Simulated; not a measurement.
The input, for the program:

```yaml
crystal:
  periodic: [false, false, false]
  atoms:
    - {symbol: Al, position_ang: [0.000000, 0.000000, 0.000000]}
    - {symbol: Be, position_ang: [0.000000, 0.000000, 3.820000]}
basis:
  gaussian: {orbitals: def2-SVPD}
magnetization: {spin_polarized: false, initial_magnetization: 1}
correlation: {method: sc_nevpt2, electrons: outside_noble_gas, active_space: {window: {electrons: 5, orbitals: 3}}}
output: {forces: true}
```

```sh
$ dft run in.yaml --threads 1 --pin off --events-out ev --progress --plain --max-ram 2393MiB
```

The program prints:

```
366 factors; integrals over basis functions are off by at most 2.0e-4 eV
mean field evaluation 1: about -6974.9581 eV, gradient 3.2e0 eV
mean field evaluation 2: about -6974.9819 eV, gradient 3.1e0 eV
mean field evaluation 4: about -6975.3021 eV, gradient 1.3e0 eV
mean field evaluation 8: about -6975.3496 eV, gradient 1.7e-1 eV
mean field evaluation 16: about -6975.3547 eV, gradient 1.5e-1 eV
mean field evaluation 32: about -6975.3992 eV, gradient 6.1e-6 eV
mean field evaluation 64: about -6975.3992 eV, gradient 2.3e-2 eV
mean field evaluation 96: about -6975.3992 eV, gradient 4.0e-6 eV
mean field evaluation 128: about -6975.3678 eV, gradient 9.2e-1 eV
mean field evaluation 160: about -6975.3188 eV, gradient 1.8e0 eV
mean field -6975.39922403 eV, -256.3411933878 hartree, gradient 1.7e-6 eV, S^2 0.750000; 13 other end points of the search recorded, 0 dependent functions left out
reference -6975.39922403 eV, -256.3411933878 hartree; 9, 8 occupied and 27, 28 virtual orbitals, 366 factors
state -6975.39922403 eV, -256.3411933878 hartree
state -6975.39922403 eV, -256.3411933878 hartree; corrected -6976.66785018 eV, -256.3878145387 hartree
the calculation of the forces begins
Error: an active orbital is full or empty, and SC-NEVPT2 has no forces then: leave it out of the active space
```

The run gave no result to rely on (stopped by an error).

Ran on 1 thread of AMD EPYC 7B13, shared host: 0.99 s wall, 0.09 GiB peak host memory.
